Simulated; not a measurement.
Geometry optimisation, RKS PBE/def2-SVP.

input.yaml

```yaml
crystal:
  periodic: [false, false, false]
  atoms:
    - { symbol: F, position_ang: [-0.882, -0.7864, 1.3189] }
    - { symbol: C, position_ang: [-0.3533, 0.1893, 0.5308] }
    - { symbol: C, position_ang: [0.3174, -0.1198, -0.5675] }
    - { symbol: F, position_ang: [0.5747, -1.4011, -0.9193] }
    - { symbol: F, position_ang: [0.913, 0.8499, -1.3118] }
    - { symbol: H, position_ang: [-0.72835, 0.15337, -0.42651] }
basis:
  gaussian: { orbitals: def2-SVP }
hamiltonian:
  xc: pbe
relax:
  f_tol: 0.02
  max_steps: 50
```

Run as:

```bash
$ dft run input.yaml --threads 1 --pin off --max-ram 2048MiB --backend cpu --events-out ev --progress --plain --runs-dir out
```

**Question.** Where does it end, and by what steps?

**Answer.** The forces met the threshold. After 11 steps the energy has fallen by 4.644 eV; H6 moved furthest, 1.04 Å. The start is strongly strained (largest force component 9 eV/Å), so its close contacts needn't be bonds. Parted: C3–H6.

```
step  energy less start (eV)  largest force component (eV/Å)  accepted
   0                  0.0000                           8.762       yes
   1                 -1.3314                           4.085       yes
   2                 -1.9674                           1.709       yes
   3                 -2.4244                           2.778       yes
   4                 -2.7933                           4.044       yes
   5                 -3.4976                           3.656       yes
   6                 -4.1895                           2.623       yes
   7                 -4.6119                           0.958       yes
   8                 -4.5389                           0.919        no
   9                 -4.6433                           0.060       yes
  10                 -4.6433                           0.070        no
  11                 -4.6438                           0.011       yes
```

```xyz
6
Properties=species:S:1:pos:R:3
F -0.937 -0.913 1.130
C -0.563 -0.024 0.199
C 0.453 -0.281 -0.643
F 1.169 -1.393 -0.649
F 0.846 0.577 -1.574
H -1.127 0.919 0.161
```

Run time: 11 s on 1 thread of INTEL(R) XEON(R) PLATINUM 8581C CPU @ 2.30GHz (Emerald Rapids), with other jobs on the host, peak memory 0.14 GiB.
